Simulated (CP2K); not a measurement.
# C4H4N2 (pyrazine): PM6

Aim: the energy change on altering one bond length of C4H4N2 (pyrazine) at PM6, from 2 runs. 

The calculation is run with CP2K 2026.2.

2 further runs of the same task are left out: 2 that didn't finish.

## 1. The system as given

C4H4N2: 10 atoms, total charge 0, spin state singlet. SMILES: `c1cnccn1`. The shape is that of a PBE0-D4/def2-TZVP optimisation.

Bond lengths: C1–C2 1.388 Å, C2–N3 1.327 Å, N3–C4 1.327 Å, C4–C5 1.388 Å, C1–N6 1.327 Å, C5–N6 1.327 Å, C1–H7 1.086 Å, C2–H8 1.086 Å, C4–H9 1.086 Å, C5–H10 1.086 Å. Some angles: C1–C2–N3 122.0°, C2–C1–N6 122.0°, C2–N3–C4 116.1°, N3–C4–C5 122.0°, C4–C5–N6 122.0°, C1–N6–C5 116.1°, C1–C2–H8 120.8°, N3–C2–H8 117.2°, C2–C1–H7 120.8°, N6–C1–H7 117.2°. A long bond or contact: C2–C5 2.645 Å.

## 2. The energy at PM6

Input file mol.inp:

```
&GLOBAL
 PROJECT mol
 RUN_TYPE ENERGY
 PRINT_LEVEL MEDIUM
&END GLOBAL

&FORCE_EVAL
 METHOD QS
 &DFT
  &QS
   METHOD PM6
   EPS_DEFAULT 1.0E-10
   &SE
    &COULOMB
     CUTOFF [angstrom] 50
     RC_RANGE [angstrom] 0
    &END COULOMB
    &EXCHANGE
     CUTOFF [angstrom] 50
     RC_RANGE [angstrom] 0
    &END EXCHANGE
   &END SE
  &END QS
  &POISSON
   PERIODIC NONE
   POISSON_SOLVER ANALYTIC
  &END POISSON
  &SCF
   SCF_GUESS ATOMIC
   EPS_SCF 1.0E-06
   MAX_SCF 100
   ADDED_MOS 2
   &DIAGONALIZATION
    ALGORITHM STANDARD
   &END DIAGONALIZATION
   &MIXING
    METHOD DIRECT_P_MIXING
    ALPHA 0.4
   &END MIXING
  &END SCF
  &PRINT
   &MOMENTS
    PERIODIC F
    REFERENCE COM
    MAX_MOMENT 1
   &END MOMENTS
   &MO ON
    ENERGIES T
    OCCUPATION_NUMBERS T
    NDIGITS 6
    &EACH
     QS_SCF 0
    &END EACH
    ADD_LAST NUMERIC
   &END MO
   &HIRSHFELD OFF
   &END HIRSHFELD
  &END PRINT
 &END DFT
 &SUBSYS
  &CELL
   ABC 18 20.4 18.9
   PERIODIC NONE
  &END CELL
  &COORD
   C      9.468250     9.257400     8.649550
   C      8.493050     8.988000     9.600350
   N      8.019050     9.929000    10.406450
   C      8.531650    11.142600    10.250450
   C      9.506850    11.412000     9.299750
   N      9.980950    10.471000     8.493650
   H      9.843050     8.472500     7.999050
   H      8.086250     7.987100     9.711950
   H      8.156850    11.927500    10.900950
   H      9.913650    12.412900     9.188050
  &END COORD
 &END SUBSYS
&END FORCE_EVAL
```

Launch:

```bash
$ OMP_NUM_THREADS=1 cp2k.psmp mol.inp > mol.out
```

Standard output:

```text
CP2K| version string:                                       CP2K version 2026.2
[...]
 GLOBAL| Method name                                                        CP2K
[...]
 GLOBAL| Run type                                                         ENERGY
[...]
                             - Atoms:                                         10
[...]
                             - Spherical basis functions:                     28
[...]
 Number of electrons:                                                         30
[...]
     1 P_Mix/Diag. 0.40E+00    0.0     0.68959906       -24.4220074951 -2.44E+01
[...]
    13 DIIS/Diag.  0.29E-06    0.0     0.00000051       -33.1444509657 -1.03E-10
  *** SCF run converged in    13 steps ***
  Core-core repulsion energy [eV]:                           2507.23495155707360
  Core Hamiltonian energy [eV]:                             -1439.49268753142246
  Two-electron integral energy [eV]:                        -3939.29728393478035
  Electronic energy [eV]:                                   -3409.14132949881287
  Total energy [eV]:                                         -901.90637794173892
  Atomic reference energy [eV]:                               904.17671804727081
  Heat of formation [kcal/mol]:                                52.35529074639654
[...]
 SE_DIPOLE| Moment [Debye]          0.00015320       0.00009500       0.00015781
 SE_DIPOLE| Derivative [a.u.]       0.00000000       0.00000000       0.00000000
 ENERGY| Total FORCE_EVAL ( QS ) energy [hartree]            -33.144450965673109
[...]
```

Wall time 0.88 s (1 thread of Intel Xeon Platinum 8488C (Sapphire Rapids), shared host); peak memory 0.21 GiB.

## 3. The distorted shape at the same level

Input file job.inp:

```
&GLOBAL
 PROJECT_NAME job
 RUN_TYPE ENERGY
 PRINT_LEVEL MEDIUM
&END GLOBAL

&FORCE_EVAL
 METHOD QS
 &DFT
  CHARGE 0
  MULTIPLICITY 1
  &QS
   METHOD PM6
   EPS_DEFAULT 1.0E-10
   &SE
    &COULOMB
     CUTOFF [angstrom] 50
     RC_RANGE [angstrom] 0
    &END COULOMB
    &EXCHANGE
     CUTOFF [angstrom] 50
     RC_RANGE [angstrom] 0
    &END EXCHANGE
   &END SE
  &END QS
  &POISSON
   PERIODIC NONE
   POISSON_SOLVER ANALYTIC
  &END POISSON
  &SCF
   SCF_GUESS ATOMIC
   EPS_SCF 1.0E-06
   MAX_SCF 100
   ADDED_MOS 2
   &DIAGONALIZATION
    ALGORITHM STANDARD
   &END DIAGONALIZATION
   &MIXING
    METHOD DIRECT_P_MIXING
    ALPHA 0.4
   &END MIXING
  &END SCF
  &PRINT
   &MOMENTS
    PERIODIC F
    REFERENCE COM
    MAX_MOMENT 1
   &END MOMENTS
   &MO ON
    ENERGIES T
    OCCUPATION_NUMBERS T
    NDIGITS 6
    &EACH
     QS_SCF 0
    &END EACH
    ADD_LAST NUMERIC
   &END MO
   &HIRSHFELD OFF
   &END HIRSHFELD
  &END PRINT
 &END DFT
 &SUBSYS
  &CELL
   ABC [angstrom] 18.3 20.9 19.7
   PERIODIC NONE
  &END CELL
  &COORD
   C      9.462320     9.735640     9.439850
   C      8.487120     9.466239    10.390650
   N      8.013120    10.407240    11.196750
   C      8.525720    11.620839    11.040750
   C      9.500920    11.890240    10.090050
   N      9.975020    10.949240     9.283950
   H     10.286880     8.008860     8.008750
   H      8.080320     8.465339    10.502250
   H      8.150920    12.405740    11.691250
   H      9.907720    12.891140     9.978350
  &END COORD
 &END SUBSYS
&END FORCE_EVAL
```

Launch:

```bash
$ OMP_NUM_THREADS=1 cp2k.psmp -i job.inp > job.out 2>&1
```

Standard output:

```text
CP2K| version string:                                       CP2K version 2026.2
[...]
 GLOBAL| Method name                                                        CP2K
[...]
 GLOBAL| Run type                                                         ENERGY
[...]
                             - Atoms:                                         10
[...]
                             - Spherical basis functions:                     28
[...]
 Number of electrons:                                                         30
[...]
     1 P_Mix/Diag. 0.40E+00    0.0     0.83701572       -24.6212876446 -2.46E+01
[...]
    18 DIIS/Diag.  0.13E-06    0.0     0.00000033       -32.9243414325 -1.95E-12
  *** SCF run converged in    18 steps ***
  Core-core repulsion energy [eV]:                           2452.52818780051848
  Core Hamiltonian energy [eV]:                             -1434.59991239722854
  Two-electron integral energy [eV]:                        -3827.69033669603232
  Electronic energy [eV]:                                   -3348.44508074524447
  Total energy [eV]:                                         -895.91689294472599
  Atomic reference energy [eV]:                               904.17671804727081
  Heat of formation [kcal/mol]:                               190.47610695174160
[...]
 SE_DIPOLE| Moment [Debye]         -1.03321556       1.96324270       1.72913347
 SE_DIPOLE| Derivative [a.u.]       0.00000000       0.00000000       0.00000000
 ENERGY| Total FORCE_EVAL ( QS ) energy [hartree]            -32.924341432523811
[...]
```

Run time: 0.88 s. Hardware: 1 thread of Intel Xeon Platinum 8488C (Sapphire Rapids), shared host; peak memory 0.21 GiB.

## 4. What came out

Level: PM6.

```
                                                         quantity           value
                                        first shape: total energy    -33.14445 Eh
                                       first shape: dipole moment          0.00 D
                                         first shape: HOMO energy        -9.99 eV
                                         first shape: LUMO energy        -0.71 eV
                                       first shape: HOMO–LUMO gap         9.28 eV
                                   first shape: heat of formation   52.4 kcal/mol
                                    distorted shape: total energy    -32.92434 Eh
                                   distorted shape: dipole moment          2.81 D
                                     distorted shape: HOMO energy        -8.64 eV
                                     distorted shape: LUMO energy        -1.93 eV
                                   distorted shape: HOMO–LUMO gap         6.71 eV
                               distorted shape: heat of formation  190.5 kcal/mol
energy change with the C1–H7 bond stretched from 1.086 to 2.390 Å        5.989 eV
```

What this shows: One bond (distorted shape) is far stretched, which a spin-restricted single reference describes badly. With the C1–H7 bond stretched from 1.086 to 2.390 Å the energy rises by 5.99 eV (578 kJ/mol). The first shape isn't relaxed at this level, so the change isn't measured from a minimum. A restricted reference can't describe the breaking bond well at this length.
